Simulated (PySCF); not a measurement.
# One shape, several levels: doublet CH3NO+

Wanted: a comparison of 6 runs (U-r2SCAN/def2-TZVP, U-revPBE/def2-TZVP, UB3LYP/def2-TZVP, UCAM-B3LYP/def2-TZVP, UPBE0/def2-TZVP, UTPSS/def2-TZVP) of doublet CH3NO+. 

The calculation is run with PySCF 2.14.0.

2 further runs of the same task are left out: 2 set aside as unsound or not needed.

## Step 1: The system as given

CH3NO+: 6 atoms, total charge +1, spin state doublet. As SMILES of the parent species, `CN=O`. The shape is that of a PBE0-D4/def2-TZVP optimisation. That shape belongs to the parent species and isn't relaxed for this state.

Bond lengths: C1–N2 1.468 Å, N2–O3 1.193 Å, C1–H4 1.094 Å, C1–H5 1.094 Å, C1–H6 1.092 Å. Angles: C1–N2–O3 113.9°, N2–C1–H4 106.8°, N2–C1–H5 106.8°, N2–C1–H6 111.9°, H4–C1–H5 107.0°, H4–C1–H6 112.0°, H5–C1–H6 112.0°.

## Step 2: The energy at U-r2SCAN/def2-TZVP (run 1)

Contents of calc.py:

```python
from pyscf import gto, dft

mol = gto.M(
    atom='''
C   -0.173320   0.295060  -0.257500
N   -0.093510  -0.930080   0.547430
O    0.960290  -1.089300   1.083500
H   -0.434830  -0.011430  -1.274170
H   -1.017200   0.873040   0.129410
H    0.758570   0.862730  -0.228690
''',
    basis='def2-tzvp',
    verbose=4,
    charge=1,
    max_memory=1860,
    spin=1,
)

ks = dft.UKS(mol, xc='r2scan')
ks.grids.level = 5
ks.conv_tol = 1e-10
ks.kernel()
if not ks.converged:
    ks = ks.newton().run(ks.mo_coeff, ks.mo_occ)

etot = ks.e_tot
print('Final energy', etot)
```

On the command line:

```
$ OMP_NUM_THREADS=1 python calc.py
```

The log of the run:

```text
PySCF version 2.14.0

[... 119 lines left out ...]
converged SCF energy = -169.430944081087  <S^2> = 0.7550287  2S+1 = 2.0050224
Final energy -169.43094408108703
```

It took 89 s on 1 thread of Arm Neoverse V2, shared host; peak memory 0.65 GiB.

## Step 3: The energy at U-revPBE/def2-TZVP (run 2)

Contents of run.py:

```python
from pyscf import gto, dft

mol = gto.M(
    atom=[
    ('C', (-0.173320, 0.295060, -0.257500)),
    ('N', (-0.093510, -0.930080, 0.547430)),
    ('O', (0.960290, -1.089300, 1.083500)),
    ('H', (-0.434830, -0.011430, -1.274170)),
    ('H', (-1.017200, 0.873040, 0.129410)),
    ('H', (0.758570, 0.862730, -0.228690)),
],
    spin=1,
    max_memory=1860,
    basis='def2-tzvp',
    verbose=4,
    charge=1,
)

mf = dft.UKS(mol, xc='revpbe')
mf.grids.level = 5
mf.conv_tol = 1e-10
mf.kernel()
if not mf.converged:
    mf = mf.newton().run(mf.mo_coeff, mf.mo_occ)

e_final = mf.e_tot
print('E(%s) = %.9f' % ('REVPBE', e_final))
```

On the command line:

```
$ OMP_NUM_THREADS=1 python run.py
```

The log of the run:

```text
PySCF version 2.14.0

[... 57 lines left out ...]
WARN: HOMO -0.242837753463501 >= LUMO -0.242837753463498
[... 54 lines left out ...]
converged SCF energy = -169.486795158311  <S^2> = 0.75231757  2S+1 = 2.0023162
E(REVPBE) = -169.486795158
```

It took 29 s on 1 thread of Arm Neoverse V2, shared host; peak memory 0.59 GiB.

Runs 3 to 5 aren't shown in full; the table further down has their settings and results.

## Step 4: The energy at UTPSS/def2-TZVP (run 6)

Contents of run.py:

```python
from pyscf import gto, dft

mol = gto.M(
    atom='''
C     -0.173320     0.295060    -0.257500
N     -0.093510    -0.930080     0.547430
O      0.960290    -1.089300     1.083500
H     -0.434830    -0.011430    -1.274170
H     -1.017200     0.873040     0.129410
H      0.758570     0.862730    -0.228690
''',
    max_memory=1860,
    verbose=3,
    basis='def2-tzvp',
    charge=1,
    spin=1,
)

mf = dft.UKS(mol, xc='tpss')
mf.conv_tol = 1e-10
mf.grids.level = 5
mf.kernel()
if not mf.converged:
    mf = mf.newton().run(mf.mo_coeff, mf.mo_occ)

e_tot = mf.e_tot
print('E(%s) = %.9f' % ('TPSS', e_tot))
```

On the command line:

```
$ OMP_NUM_THREADS=1 python run.py
```

The log of the run:

```text
WARN: HOMO -0.247301280324432 >= LUMO -0.247301280324436

converged SCF energy = -169.55519734754  <S^2> = 0.75283109  2S+1 = 2.0028291
E(TPSS) = -169.555197348
```

Wall time 80 s (1 thread of Arm Neoverse V2, shared host); peak memory 0.65 GiB.

## Step 5: Overview of the runs

```
run                 level  energy (Eh)  HOMO energy (eV)  LUMO energy (eV)   ⟨S²⟩  wall time
  1    U-r2SCAN/def2-TZVP  -169.430944            -15.77            -13.23  0.755       89 s
  2    U-revPBE/def2-TZVP  -169.486795            -15.18            -13.44  0.752       29 s
  3      UB3LYP/def2-TZVP  -169.518423            -16.93            -12.65  0.754       35 s
  4  UCAM-B3LYP/def2-TZVP  -169.441720            -18.80            -11.05  0.755       49 s
  5       UPBE0/def2-TZVP  -169.326331            -17.24            -12.23  0.755       34 s
  6       UTPSS/def2-TZVP  -169.555197            -15.44            -13.35  0.753       80 s
```

## Step 6: Results

| quantity | value |
| --- | --- |
| run 6: total energy | -169.55520 Eh |
| run 6: HOMO energy (highest over α and β) | -15.44 eV |
| run 6: LUMO energy (lowest over α and β) | -13.35 eV |
| run 6: ⟨S²⟩ | 0.753 |

What this shows: Totals of different functionals can't be ranked against each other. All runs together took 5.2 min, the longest 89 s.
